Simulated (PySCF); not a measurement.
**CCSD(T)/ANO-RCC-MB (sfX2C) run of S2F2 (Difluorodisulfane)**

What is the vertical singlet–triplet gap of S2F2 (Difluorodisulfane) at CCSD(T)/ANO-RCC-MB (sfX2C)? Input form: a Python script.

The results are computed with PySCF 2.14.0.

### 1 Starting point

S2F2 has 4 atoms, charge 0, and is taken as a singlet. SMILES: `FSSF`. Geometry: relaxed at PBE0-D4/def2-TZVP.

Bond lengths: F1–S2 1.631 Å, S2–S3 1.890 Å, S3–F4 1.631 Å. Angles: F1–S2–S3 108.6°, S2–S3–F4 108.6°.

### 2 A single-point energy at CCSD(T)/ANO-RCC-MB (sfX2C)

geometry.xyz reads:

```xyz
4

F     -1.783750    -0.199930    -0.621590
S     -0.467670     0.764150    -0.632370
S      1.044990    -0.276390    -0.184720
F      1.206410    -0.287820     1.438680
```

run.py reads:

```python
from pyscf import gto, cc

mol = gto.Mole()
mol.atom = 'geometry.xyz'
mol.verbose = 4
mol.max_memory = 1860
mol.basis = 'ano-rcc-mb'
mol.build()

mf = mol.RHF()
mf = mf.x2c()
mf.conv_tol = 1e-10
mf.kernel()
if not mf.converged:
    mf = mf.newton().run(mf.mo_coeff, mf.mo_occ)

mycc = cc.CCSD(mf, frozen=12)
mycc.kernel()
e_t = mycc.ccsd_t()
e_final = mycc.e_tot + e_t
print('E(%s) = %.9f' % ('CCSD(T)', e_final))
```

Launch:

```console
$ OMP_NUM_THREADS=1 python run.py
```

Log:

```text
PySCF version 2.14.0

[INPUT] num. atoms = 4
[INPUT] num. electrons = 50
[INPUT] charge = 0
[INPUT] spin (= nelec alpha-beta = 2S) = 0
[INPUT] symmetry False subgroup None
[INPUT] Mole.unit = angstrom
[INPUT] Symbol           X                Y                Z      unit          X                Y                Z       unit  Magmom
[INPUT]  1 F     -1.783750000000  -0.199930000000  -0.621590000000 AA   -3.370798974693  -0.377812944084  -1.174634861768 Bohr   0.0
[INPUT]  2 S     -0.467670000000   0.764150000000  -0.632370000000 AA   -0.883768216675   1.444034218086  -1.195006109391 Bohr   0.0
[INPUT]  3 S      1.044990000000  -0.276390000000  -0.184720000000 AA    1.974744902909  -0.522301403569  -0.349070209730 Bohr   0.0
[INPUT]  4 F      1.206410000000  -0.287820000000   1.438680000000 AA    2.279784493937  -0.543900973172   2.718711180889 Bohr   0.0

nuclear repulsion = 230.128319222508
number of shells = 8
number of NR pGTOs = 188
number of NR cGTOs = 28
basis = ano-rcc-mb
ecp = {}

******** <class 'pyscf.x2c.sfx2c1e.sfX2C1eRHF'> ********
method = sfX2C1eRHF
initial guess = minao
damping factor = 0
level_shift factor = 0
DIIS = <class 'pyscf.scf.diis.CDIIS'>
diis_start_cycle = 1
diis_space = 8
diis_damp = 0
SCF conv_tol = 1e-10
SCF conv_tol_grad = None
SCF max_cycles = 50
direct_scf = True
direct_scf_tol = 1e-13

******** <class 'pyscf.x2c.sfx2c1e.SpinFreeX2CHelper'> ********
approx = 1e
xuncontract = 1
Set gradient conv threshold to 1e-05
Initial guess from minao.
init E= -996.895810619486
  HOMO = -0.283479245126099  LUMO = 0.0258986530570584  gap/eV = 8.41860
cycle= 1 E= -995.854719169417  delta_E= 1.04  |g|= 0.385  |ddm|= 3.25
  HOMO = -0.460949658200875  LUMO = 0.0356273360172448  gap/eV = 13.51255
cycle= 2 E= -995.963661341624  delta_E= -0.109  |g|= 0.107  |ddm|= 1.24
  HOMO = -0.4639541167769  LUMO = 0.0760968697270449  gap/eV = 14.69554
cycle= 3 E= -995.970588392611  delta_E= -0.00693  |g|= 0.0328  |ddm|= 0.233
  HOMO = -0.464230287056372  LUMO = 0.0835102975640678  gap/eV = 14.90478
cycle= 4 E= -995.971832218928  delta_E= -0.00124  |g|= 0.00341  |ddm|= 0.159
  HOMO = -0.463844527017602  LUMO = 0.0824715218610405  gap/eV = 14.86602
cycle= 5 E= -995.971844073366  delta_E= -1.19e-05  |g|= 0.000533  |ddm|= 0.0149
  HOMO = -0.464073374314781  LUMO = 0.0826201001425223  gap/eV = 14.87629
cycle= 6 E= -995.971844410531  delta_E= -3.37e-07  |g|= 0.000178  |ddm|= 0.00249
  HOMO = -0.464034370474051  LUMO = 0.082587010633581  gap/eV = 14.87433
cycle= 7 E= -995.971844458944  delta_E= -4.84e-08  |g|= 4.01e-05  |ddm|= 0.00107
  HOMO = -0.464044381117206  LUMO = 0.0826049365881903  gap/eV = 14.87509
cycle= 8 E= -995.9718444613  delta_E= -2.36e-09  |g|= 1.2e-05  |ddm|= 0.000215
  HOMO = -0.464041157452344  LUMO = 0.0826033477416578  gap/eV = 14.87495
cycle= 9 E= -995.971844461507  delta_E= -2.06e-10  |g|= 1.81e-06  |ddm|= 7.05e-05
  HOMO = -0.46404129854726  LUMO = 0.0826035736942278  gap/eV = 14.87496
cycle= 10 E= -995.971844461511  delta_E= -3.87e-12  |g|= 4.68e-07  |ddm|= 8.13e-06
  HOMO = -0.464041284131543  LUMO = 0.0826035474865208  gap/eV = 14.87496
Extra cycle  E= -995.971844461511  delta_E= -2.27e-13  |g|= 2.35e-07  |ddm|= 1.4e-06
converged SCF energy = -995.971844461511

******** <class 'pyscf.cc.ccsd.CCSD'> ********
CC2 = 0
CCSD nocc = 13, nmo = 16
frozen orbitals 12
max_cycle = 50
direct = 0
conv_tol = 1e-07
conv_tol_normt = 1e-05
diis_space = 6
diis_start_cycle = 0
diis_start_energy_diff = 1e+09
Init t2, MP2 energy = -996.041345098472  E_corr(MP2) -0.0695006369609507
Init E_corr(CCSD) = -0.0695006369609888
cycle = 1  E_corr(CCSD) = -0.0845435379014301  dE = -0.0150429009  norm(t1,t2) = 0.0554481
cycle = 2  E_corr(CCSD) = -0.090988364780056  dE = -0.00644482688  norm(t1,t2) = 0.0233297
cycle = 3  E_corr(CCSD) = -0.0946096827737337  dE = -0.00362131799  norm(t1,t2) = 0.0120287
cycle = 4  E_corr(CCSD) = -0.0954200486300708  dE = -0.000810365856  norm(t1,t2) = 0.00402356
cycle = 5  E_corr(CCSD) = -0.0953414651989462  dE = 7.85834311e-05  norm(t1,t2) = 0.0018514
cycle = 6  E_corr(CCSD) = -0.0953431302019918  dE = -1.66500305e-06  norm(t1,t2) = 0.000636564
cycle = 7  E_corr(CCSD) = -0.0953555972097663  dE = -1.24670078e-05  norm(t1,t2) = 0.000275478
cycle = 8  E_corr(CCSD) = -0.0953532737387557  dE = 2.32347101e-06  norm(t1,t2) = 8.79167e-05
cycle = 9  E_corr(CCSD) = -0.0953522115557646  dE = 1.06218299e-06  norm(t1,t2) = 3.51943e-05
cycle = 10  E_corr(CCSD) = -0.0953522392356818  dE = -2.76799172e-08  norm(t1,t2) = 1.42425e-05
cycle = 11  E_corr(CCSD) = -0.0953524229659721  dE = -1.8373029e-07  norm(t1,t2) = 4.52927e-06
cycle = 12  E_corr(CCSD) = -0.0953525846787792  dE = -1.61712807e-07  norm(t1,t2) = 1.95455e-06
cycle = 13  E_corr(CCSD) = -0.0953526205732456  dE = -3.58944664e-08  norm(t1,t2) = 8.91886e-07
CCSD converged
E(CCSD) = -996.0671970820842  E_corr = -0.09535262057324564
CCSD(T) correction = -0.00264426275136548
E(CCSD(T)) = -996.069841345
```

Run time: 2.4 s. Hardware: 1 thread of Arm Neoverse V1, shared host; peak memory 0.14 GiB.

### 3 The triplet

start.xyz reads:

```xyz
4

F     -1.783750    -0.199930    -0.621590
S     -0.467670     0.764150    -0.632370
S      1.044990    -0.276390    -0.184720
F      1.206410    -0.287820     1.438680
```

calc.py reads:

```python
from pyscf import gto, scf, cc

system = gto.M(
    atom='start.xyz',
    charge=0,
    spin=2,
    verbose=3,
    basis='ano-rcc-mb',
    max_memory=1860,
)

mf = scf.UHF(system)
mf = mf.sfx2c1e()
mf.conv_tol = 1e-10
mf.kernel()
if not mf.converged:
    mf = mf.newton().run(mf.mo_coeff, mf.mo_occ)

mycc = cc.CCSD(mf, frozen=12)
mycc.kernel()
e_t = mycc.ccsd_t()
e_tot = mycc.e_tot + e_t
print('E = %.10f Eh' % e_tot)
```

Launch:

```console
$ OMP_NUM_THREADS=1 python calc.py
```

Log:

```text
WARN: HOMO 0.0258986530570584 >= LUMO -0.283479245126099

converged SCF energy = -995.775540446555  <S^2> = 2.0935375  2S+1 = 3.0617234
E(UCCSD) = -995.8796811473336  E_corr = -0.104140700778451
UCCSD(T) correction = -0.00788350289737354
E = -995.8875646502 Eh
```

Run time: 2.8 s. Hardware: 1 thread of Arm Neoverse V1, shared host; peak memory 0.13 GiB.

### 4 Outcome

Level: CCSD(T)/ANO-RCC-MB (sfX2C), 12 core orbitals frozen.

| quantity | value |
| --- | --- |
| singlet: total energy | -996.06984 Eh |
| singlet: dipole moment (Hartree–Fock density) | 1.40 D |
| singlet: HOMO energy (Hartree–Fock orbitals) | -12.63 eV |
| singlet: LUMO energy (Hartree–Fock orbitals) | 2.25 eV |
| singlet: HOMO–LUMO gap (Hartree–Fock orbitals) | 14.87 eV |
| singlet: correlation energy (12 core orbitals frozen) | -98.0 mEh |
| singlet: (T) correction | -2.64 mEh |
| singlet: T1 diagnostic | 0.013 |
| triplet: total energy | -995.88756 Eh |
| triplet: dipole moment (Hartree–Fock density) | 1.50 D |
| triplet: HOMO energy (Hartree–Fock orbitals) (highest over α and β) | -7.31 eV |
| triplet: LUMO energy (Hartree–Fock orbitals) (lowest over α and β) | -3.16 eV |
| triplet: correlation energy (12 core orbitals frozen) | -112.0 mEh |
| triplet: (T) correction | -7.88 mEh |
| triplet: ⟨S²⟩ of the reference determinant | 2.094 |
| triplet: T1 diagnostic | 0.041 |
| vertical energy of the triplet above the singlet | 4.960 eV |

At this shape the triplet lies 4.96 eV (114 kcal/mol) above the singlet. In a minimal basis such a difference can be off by several eV, whatever the method. Mulliken charges (singlet) of the mean-field density run from -0.36 on F1 to +0.36 on S2. The triples (singlet) make up 2.7 % of the correlation energy. Mulliken charges (triplet) of the mean-field density run from -0.36 on F1 to +0.36 on S3. The triples (triplet) make up 7.0 % of the correlation energy.
